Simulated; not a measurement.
# CH2Cl2: levels of theory, part 2 of 2

The task, for CH2Cl2: compare levels of theory; the runs are batch in weak fields, harmonic vibrations, relaxing the atoms and batch of displaced points.

DFT B3LYP, Gaussian basis def2-TZVPP, and further levels as typed in the inputs.

### Step 8. Relaxing the atoms: wB97X-V, Gaussian basis def2-TZVPP

File input.yaml:

```yaml
relax:
  f_tol: 0.001
  max_steps: 200
crystal:
  periodic: [false, false, false]
  atoms:
    - { symbol: Cl, position_ang: [1.47674, 0.81305, -0.08624] }
    - { symbol: C, position_ang: [-0.00343, -0.14759, 0.01051] }
    - { symbol: Cl, position_ang: [-1.43733, 0.88438, -0.03467] }
    - { symbol: H, position_ang: [-0.00068, -0.71185, 0.9463] }
    - { symbol: H, position_ang: [-0.03531, -0.83799, -0.83591] }
basis:
  gaussian: { orbitals: def2-TZVPP }
hamiltonian:
  xc: { name: wB97X-V }
```

Started as:

```sh
dft run input.yaml --threads 4 --pin off --max-ram 14336MiB --backend cpu --events-out ev --progress --plain --runs-dir out
```

The log of the run (excerpt; [...] marks lines left out):

```text
Warning: RAYON_NUM_THREADS=4 ignored (pool sized by the plan → 4); use --threads N
[...]
Functional definition: wB97X-V
[...]
      + integral(e_c_pw_opposite_spin*poly(b97_u_opposite, cos0, cos1)) + vv10(b, c)
918 factors; their error is unknown
169 factors; integrals over basis functions are off by at most 6.5e-6 eV
[...]
mean field -26111.99848005 eV, -959.5982447935 hartree, gradient 2.4e-5 eV, S^2 0.000000; 0 other end points of the search recorded, 0 dependent functions left out
[...]
reference -26111.99847864 eV, -959.5982447418 hartree; 21, 21 occupied and 122, 122 virtual orbitals, 918 factors
relax step   1: F+E_penalty+E_count = -26111.99848005 eV  Δ(F+E_penalty+E_count) = +0.000e0 eV  max|allowed force component| = 2.476e-1 eV/Å  Δτ_max = 0.0000 Å  (28 SCF iters, accepted)
[...]
918 factors; their error is unknown
169 factors; integrals over basis functions are off by at most 6.4e-6 eV
[...]
mean field -26112.00495972 eV, -959.5984829171 hartree, gradient 2.1e-5 eV, S^2 0.000000; 1 other end points of the search recorded, 0 dependent functions left out
[...]
reference -26112.00495832 eV, -959.5984828655 hartree; 21, 21 occupied and 122, 122 virtual orbitals, 918 factors
Total energy: -26112.00495832 eV, -959.5984828655 hartree
Atom 0 at     1.485706     0.794635    -0.085111 Å, force     0.000179     0.000118    -0.000012 eV/Å
Atom 1 at    -0.003404    -0.146486     0.010431 Å, force    -0.000008    -0.000358     0.000025 eV/Å
Atom 2 at    -1.447140     0.866425    -0.033208 Å, force    -0.000173     0.000127    -0.000006 eV/Å
Atom 3 at    -0.000219    -0.694025     0.947761 Å, force    -0.000001     0.000048    -0.000125 eV/Å
Atom 4 at    -0.034952    -0.820550    -0.839883 Å, force     0.000004     0.000065     0.000117 eV/Å
Dipole moment:    -0.008116    -0.349548     0.024898 e Å
```

Run time: 7.1 s. Hardware: 4 threads of Intel Xeon 6975P-C (Granite Rapids), shared host; peak memory 0.38 GiB.

Step by step:

```
step  energy from step 1 (eV)  largest force component (eV/Å)
   1                   0.0000                          0.2476
   2                  -0.0061                          0.1073
   3                  -0.0065                          0.0080
   4                  -0.0065                          0.0004
```

Step 1 is the start.

Before: Bond lengths: Cl1–C2 1.767 Å, C2–Cl3 1.767 Å, C2–H4 1.093 Å, C2–H5 1.093 Å. Angles: Cl1–C2–Cl3 111.1°, Cl1–C2–H4 109.0°, Cl1–C2–H5 109.0°, Cl3–C2–H4 109.0°, Cl3–C2–H5 109.0°, H4–C2–H5 109.7°.

After: Bond lengths: Cl1–C2 1.764 Å, C2–Cl3 1.764 Å, C2–H4 1.086 Å, C2–H5 1.086 Å. Angles: Cl1–C2–Cl3 112.5°, Cl1–C2–H4 108.3°, Cl1–C2–H5 108.3°, Cl3–C2–H4 108.3°, Cl3–C2–H5 108.3°, H4–C2–H5 111.3°.

### Step 9. Batch in weak fields

It takes final geometries of earlier steps.

File input.yaml:

```yaml
hamiltonian:
  xc: { name: wB97X-V }
batch:
  members: [f0p.yaml, f0m.yaml, f1p.yaml, f1m.yaml, f2p.yaml, f2m.yaml]
output:
  forces: true
scf:
  lower_state_search: "off"
# f0m.yaml, one of 6 members:
crystal:
  periodic: [false, false, false]
  atoms:
    - { symbol: Cl, position_ang: [1.48570556, 0.79463525, -0.08511142] }
    - { symbol: C, position_ang: [-0.00340444, -0.14648558, 0.01043129] }
    - { symbol: Cl, position_ang: [-1.44714015, 0.86642508, -0.03320791] }
    - { symbol: H, position_ang: [-0.00021872, -0.69402501, 0.94776058] }
    - { symbol: H, position_ang: [-0.03495226, -0.82054974, -0.83988254] }
basis:
  gaussian:
    orbitals: def2-TZVPP
    point_charges:
      - { charge: 2.500062, position_ang: [59.999998, 0.0, -2.0e-06] }
      - { charge: -2.500062, position_ang: [-60.000002, 0.0, -2.0e-06] }
```

Started as:

```sh
dft run input.yaml --threads 4 --pin off --max-ram 14336MiB --backend cpu --events-out ev --progress --plain --runs-dir out
```

The log of the run (excerpt; [...] marks lines left out):

```text
Warning: RAYON_NUM_THREADS=4 ignored (pool sized by the plan → 4); use --threads N
[...]
[... 1 set-up line as earlier in the session ...]
[...]
      + integral(e_c_pw_opposite_spin*poly(b97_u_opposite, cos0, cos1)) + vv10(b, c)
[...]
      + integral(e_c_pw_opposite_spin*poly(b97_u_opposite, cos0, cos1)) + vv10(b, c)
[...]
      + integral(e_c_pw_opposite_spin*poly(b97_u_opposite, cos0, cos1)) + vv10(b, c)
[...]
      + integral(e_c_pw_opposite_spin*poly(b97_u_opposite, cos0, cos1)) + vv10(b, c)
[...]
      + integral(e_c_pw_opposite_spin*poly(b97_u_opposite, cos0, cos1)) + vv10(b, c)
[...]
      + integral(e_c_pw_opposite_spin*poly(b97_u_opposite, cos0, cos1)) + vv10(b, c)
Member 1: Total energy: -26112.00521604 eV, -959.5984923366 hartree
Member 1: Atom 0 at     1.485706     0.794635    -0.085111 Å, force     0.011977     0.004688    -0.000522 eV/Å
[...]
Member 4: Atom 4 at    -0.034952    -0.820550    -0.839883 Å, force     0.000032    -0.000740     0.001012 eV/Å
Member 4: Dipole moment:    -0.008194    -0.349620     0.030513 e Å
Member 4: Checks for a lower state left out: stability, starts, cluster_reference, orbital_swaps, neighbouring_geometries, increment
Member 5: Total energy: -26112.00451395 eV, -959.5984665352 hartree
Member 5: Atom 0 at     1.485706     0.794635    -0.085111 Å, force    -0.000182    -0.000112     0.002315 eV/Å
Member 5: Atom 1 at    -0.003404    -0.146486     0.010431 Å, force     0.000483     0.000013    -0.002955 eV/Å
Member 5: Atom 2 at    -1.447140     0.866425    -0.033208 Å, force    -0.000236     0.000123     0.002301 eV/Å
Member 5: Atom 3 at    -0.000219    -0.694025     0.947761 Å, force    -0.000052    -0.000839    -0.000804 eV/Å
Member 5: Atom 4 at    -0.034952    -0.820550    -0.839883 Å, force    -0.000013     0.000815    -0.000862 eV/Å
Member 5: Dipole moment:    -0.008046    -0.349473     0.019282 e Å
Member 5: Checks for a lower state left out: stability, starts, cluster_reference, orbital_swaps, neighbouring_geometries, increment
```

Wall time 7.1 s (4 threads of Intel Xeon 6975P-C (Granite Rapids), shared host); peak memory 0.9 GiB.

### Step 10. Harmonic vibrations

It takes the final geometry of step 9.

File input.yaml:

```yaml
crystal:
  periodic: [false, false, false]
  atoms:
    - { symbol: Cl, position_ang: [1.48570556, 0.79463525, -0.08511142] }
    - { symbol: C, position_ang: [-0.00340444, -0.14648558, 0.01043129] }
    - { symbol: Cl, position_ang: [-1.44714015, 0.86642508, -0.03320791] }
    - { symbol: H, position_ang: [-0.00021872, -0.69402501, 0.94776058] }
    - { symbol: H, position_ang: [-0.03495226, -0.82054974, -0.83988254] }
basis:
  gaussian: { orbitals: def2-TZVPP }
hamiltonian:
  xc: { name: wB97X-V }
phonons: {}
```

Started as:

```sh
dft run input.yaml --threads 4 --pin off --max-ram 14336MiB --backend cpu --events-out ev --progress --plain --runs-dir out
```

The log of the run (excerpt; [...] marks lines left out):

```text
Warning: RAYON_NUM_THREADS=4 ignored (pool sized by the plan → 4); use --threads N
[...]
[... 1 set-up line as earlier in the session ...]
[...]
      + integral(e_c_pw_opposite_spin*poly(b97_u_opposite, cos0, cos1)) + vv10(b, c)
918 factors; their error is unknown
169 factors; integrals over basis functions are off by at most 6.4e-6 eV
[...]
mean field -26112.00495972 eV, -959.5984829171 hartree, gradient 2.5e-5 eV, S^2 0.000000; 0 other end points of the search recorded, 0 dependent functions left out
[...]
reference -26112.00495832 eV, -959.5984828655 hartree; 21, 21 occupied and 122, 122 virtual orbitals, 918 factors
[...]
918 factors; their error is unknown
169 factors; integrals over basis functions are off by at most 6.4e-6 eV
mean field -26112.00493248 eV, -959.5984819161 hartree, gradient 1.4e-6 eV, S^2 0.000000; 0 other end points of the search recorded, 0 dependent functions left out
[...]
918 factors; their error is unknown
169 factors; integrals over basis functions are off by at most 6.4e-6 eV
mean field -26112.00490836 eV, -959.5984810297 hartree, gradient 1.4e-6 eV, S^2 0.000000; 0 other end points of the search recorded, 0 dependent functions left out
[...]
reference -26112.00490696 eV, -959.5984809781 hartree; 21, 21 occupied and 122, 122 virtual orbitals, 918 factors
Total energy: -26112.00495832 eV, -959.5984828655 hartree
Atom 0 at     1.485706     0.794635    -0.085111 Å, force     0.000182     0.000114    -0.000012 eV/Å
Atom 1 at    -0.003404    -0.146486     0.010431 Å, force    -0.000008    -0.000353     0.000025 eV/Å
Atom 2 at    -1.447140     0.866425    -0.033208 Å, force    -0.000177     0.000123    -0.000005 eV/Å
Atom 3 at    -0.000219    -0.694025     0.947761 Å, force    -0.000001     0.000049    -0.000126 eV/Å
Atom 4 at    -0.034952    -0.820550    -0.839883 Å, force     0.000004     0.000066     0.000117 eV/Å
Dipole moment:    -0.008116    -0.349548     0.024898 e Å
Vibrations: 289.24 743.40 800.28 913.06 1195.50 1309.50 1478.33 3141.27 3216.38 cm⁻¹, zero-point energy 0.811288 eV
```

Wall time 11 s (4 threads of Intel Xeon 6975P-C (Granite Rapids), shared host); peak memory 0.37 GiB.

Harmonic frequencies from the force constants, with rigid motions projected out (i: imaginary):

| mode | cm⁻¹ | IR (km/mol) |
| --- | --- | --- |
| 1 | 291 | 0.5 |
| 2 | 745 | 13.4 |
| 3 | 802 | 127.7 |
| 4 | 913 | 1.4 |
| 5 | 1196 | 0.0 |
| 6 | 1310 | 41.9 |
| 7 | 1479 | 0.2 |
| 8 | 3142 | 7.8 |
| 9 | 3217 | 0.0 |

### Step 11. Relaxing the atoms: MP2 on Hartree-Fock, Gaussian basis def2-TZVPP

File input.yaml:

```yaml
relax:
  f_tol: 0.001
  max_steps: 200
crystal:
  periodic: [false, false, false]
  atoms:
    - { symbol: Cl, position_ang: [1.47674, 0.81305, -0.08624] }
    - { symbol: C, position_ang: [-0.00343, -0.14759, 0.01051] }
    - { symbol: Cl, position_ang: [-1.43733, 0.88438, -0.03467] }
    - { symbol: H, position_ang: [-0.00068, -0.71185, 0.9463] }
    - { symbol: H, position_ang: [-0.03531, -0.83799, -0.83591] }
basis:
  gaussian: { orbitals: def2-TZVPP }
hamiltonian:
  xc: hf
correlation:
  method: mp2
```

Started as:

```sh
dft run input.yaml --threads 4 --pin off --max-ram 14336MiB --backend cpu --events-out ev --progress --plain --runs-dir out
```

The log of the run (excerpt; [...] marks lines left out):

```text
Warning: RAYON_NUM_THREADS=4 ignored (pool sized by the plan → 4); use --threads N
[...]
Functional definition: HF
[...]
960 factors; integrals over basis functions are off by at most 3.3e-4 eV
[...]
mean field -26070.21812354 eV, -958.0628450115 hartree, gradient 2.3e-6 eV, S^2 0.000000; 0 other end points of the search recorded, 0 dependent functions left out
11 core orbitals not correlated: weight in the atoms' cores, before any rotation towards them, 1.000 or more for the frozen orbitals, at most 0.000 for the correlated occupied ones
reference -26070.21812354 eV, -958.0628450115 hartree; 10, 10 occupied and 122, 122 virtual orbitals, 960 factors
second order -15.07654939 eV of doubles, -0.00000000 eV of singles
[...]
relax step   1: F+E_penalty+E_count = -26085.29467292 eV  Δ(F+E_penalty+E_count) = +0.000e0 eV  max|allowed force component| = 3.325e-1 eV/Å  Δτ_max = 0.0000 Å  (57 SCF iters, accepted)
[...]
11 core orbitals not correlated: weight in the atoms' cores, before any rotation towards them, 1.000 or more for the frozen orbitals, at most 0.000 for the correlated occupied ones
reference -26070.23532533 eV, -958.0634771656 hartree; 10, 10 occupied and 122, 122 virtual orbitals, 960 factors
second order -15.06852360 eV of doubles, -0.00000000 eV of singles
[...]
Total energy: -26085.30384892 eV, -958.6172351940 hartree
Atom 0 at     1.484751     0.793221    -0.084993 Å, force    -0.000122     0.000090    -0.000004 eV/Å
Atom 1 at    -0.003433    -0.147733     0.010520 Å, force    -0.000002    -0.000073     0.000005 eV/Å
Atom 2 at    -1.446252     0.864966    -0.033122 Å, force     0.000126     0.000084    -0.000008 eV/Å
Atom 3 at    -0.000214    -0.692123     0.945370 Å, force    -0.000004    -0.000059    -0.000120 eV/Å
Atom 4 at    -0.034861    -0.818331    -0.837786 Å, force     0.000001    -0.000042     0.000127 eV/Å
Dipole moment:    -0.007859    -0.338504     0.024111 e Å
Checks for a lower state left out: cluster_reference
```

Wall time 6.4 s (4 threads of Intel Xeon 6975P-C (Granite Rapids), shared host); peak memory 0.46 GiB.

The steps of the relaxation:

| step | E - E(step 1) (eV) | largest force component (eV/Å) |
| --- | --- | --- |
| 1 | 0.0000 | 0.3325 |
| 2 | -0.0085 | 0.1416 |
| 3 | -0.0092 | 0.0184 |
| 4 | -0.0092 | 0.0001 |

Step 1 is the start.

Before: Bond lengths: Cl1–C2 1.767 Å, C2–Cl3 1.767 Å, C2–H4 1.093 Å, C2–H5 1.093 Å. Angles: Cl1–C2–Cl3 111.1°, Cl1–C2–H4 109.0°, Cl1–C2–H5 109.0°, Cl3–C2–H4 109.0°, Cl3–C2–H5 109.0°, H4–C2–H5 109.7°.

After: Bond lengths: Cl1–C2 1.763 Å, C2–Cl3 1.763 Å, C2–H4 1.082 Å, C2–H5 1.082 Å. Angles: Cl1–C2–Cl3 112.5°, Cl1–C2–H4 108.2°, Cl1–C2–H5 108.2°, Cl3–C2–H4 108.2°, Cl3–C2–H5 108.2°, H4–C2–H5 111.5°.

### Step 12. Harmonic vibrations

It takes the final geometry of step 11.

File input.yaml:

```yaml
crystal:
  periodic: [false, false, false]
  atoms:
    - { symbol: Cl, position_ang: [1.48475077, 0.79322115, -0.08499277] }
    - { symbol: C, position_ang: [-0.00343341, -0.14773313, 0.01052015] }
    - { symbol: Cl, position_ang: [-1.44625208, 0.86496589, -0.03312188] }
    - { symbol: H, position_ang: [-0.00021446, -0.69212338, 0.94537014] }
    - { symbol: H, position_ang: [-0.03486081, -0.81833054, -0.83778564] }
basis:
  gaussian: { orbitals: def2-TZVPP }
hamiltonian:
  xc: hf
correlation:
  method: mp2
phonons: {}
```

Started as:

```sh
dft run input.yaml --threads 4 --pin off --max-ram 14336MiB --backend cpu --events-out ev --progress --plain --runs-dir out
```

The log of the run (excerpt; [...] marks lines left out):

```text
Warning: RAYON_NUM_THREADS=4 ignored (pool sized by the plan → 4); use --threads N
[...]
[... 1 set-up line as earlier in the session ...]
[...]
960 factors; integrals over basis functions are off by at most 3.2e-4 eV
[...]
mean field -26070.23532534 eV, -958.0634771662 hartree, gradient 2.3e-6 eV, S^2 0.000000; 0 other end points of the search recorded, 0 dependent functions left out
11 core orbitals not correlated: weight in the atoms' cores, before any rotation towards them, 1.000 or more for the frozen orbitals, at most 0.000 for the correlated occupied ones
reference -26070.23532534 eV, -958.0634771662 hartree; 10, 10 occupied and 122, 122 virtual orbitals, 960 factors
second order -15.06852365 eV of doubles, -0.00000000 eV of singles
[...]
960 factors; integrals over basis functions are off by at most 3.2e-4 eV
[...]
reference -26070.23581157 eV, -958.0634950348 hartree; 10, 10 occupied and 122, 122 virtual orbitals, 960 factors
second order -15.06798539 eV of doubles, -0.00000000 eV of singles
[...]
Total energy: -26085.30384899 eV, -958.6172351965 hartree
Atom 0 at     1.484751     0.793221    -0.084993 Å, force    -0.000122     0.000090    -0.000004 eV/Å
Atom 1 at    -0.003433    -0.147733     0.010520 Å, force    -0.000002    -0.000074     0.000005 eV/Å
Atom 2 at    -1.446252     0.864966    -0.033122 Å, force     0.000126     0.000084    -0.000008 eV/Å
Atom 3 at    -0.000214    -0.692123     0.945370 Å, force    -0.000004    -0.000059    -0.000120 eV/Å
Atom 4 at    -0.034861    -0.818331    -0.837786 Å, force     0.000001    -0.000042     0.000128 eV/Å
Dipole moment:    -0.007859    -0.338504     0.024111 e Å
Vibrations: 287.99 739.89 795.09 914.63 1192.96 1305.44 1484.24 3159.80 3240.74 cm⁻¹, zero-point energy 0.813385 eV
Checks for a lower state left out: cluster_reference
```

It took 13 s on 4 threads of Intel Xeon 6975P-C (Granite Rapids), shared host; peak memory 0.46 GiB.

Harmonic frequencies from the force constants, with rigid motions projected out (i: imaginary):

| mode | cm⁻¹ |
| --- | --- |
| 1 | 290 |
| 2 | 742 |
| 3 | 797 |
| 4 | 915 |
| 5 | 1193 |
| 6 | 1306 |
| 7 | 1484 |
| 8 | 3160 |
| 9 | 3241 |

### Step 13. Results

This closing draws on all 2 parts.

| step | level | energy above the lowest (eV) | charge | 2S+1 typed | ⟨S²⟩ | dipole (D) | time |
| --- | --- | --- | --- | --- | --- | --- | --- |
| 3 | B3LYP, Gaussian basis def2-TZVPP | n/a | 0 | 1 | 0.00 | 1.66 | 5.5 s |
| 4 | PBE0, Gaussian basis def2-TZVPP | 0.000 | 0 | 1 | 0.00 | 1.65 | 4 s |
| 6 | PBE0, Gaussian basis def2-TZVPP | 0.000 | 0 | 1 | 0.00 | 1.65 | 5.6 s |
| 7 | PBE0, Gaussian basis def2-TZVPP | 0.000 | 0 | 1 | 0.00 | 1.65 | 71 s |
| 8 | wB97X-V, Gaussian basis def2-TZVPP | 0.000 | 0 | 1 | 0.00 | 1.68 | 7.1 s |
| 10 | wB97X-V, Gaussian basis def2-TZVPP | 0.000 | 0 | 1 | 0.00 | 1.68 | 11 s |
| 11 | MP2 on Hartree-Fock, Gaussian basis def2-TZVPP | 0.000 | 0 | 1 | 0.00 | 1.63 | 6.4 s |
| 12 | MP2 on Hartree-Fock, Gaussian basis def2-TZVPP | 0.000 | 0 | 1 | 0.00 | 1.63 | 13 s |

Energies compare only among runs of one formula, size, charge, level and basis; each such set counts from its lowest member.

```
                      quantity             value
  mean polarisability (step 2)           5.42 Å³
 harmonic frequencies (step 3)  279 to 3196 cm⁻¹
    zero-point energy (step 3)          0.796 eV
  mean polarisability (step 5)           5.34 Å³
 harmonic frequencies (step 6)  286 to 3205 cm⁻¹
    zero-point energy (step 6)          0.803 eV
  mean polarisability (step 9)           5.28 Å³
harmonic frequencies (step 10)  291 to 3217 cm⁻¹
   zero-point energy (step 10)          0.812 eV
harmonic frequencies (step 12)  290 to 3241 cm⁻¹
   zero-point energy (step 12)          0.814 eV
```

In words: In step 3 all modes are real: a minimum. In step 6 all modes are real: a minimum. In step 10 all modes are real: a minimum. In step 12 all modes are real: a minimum.
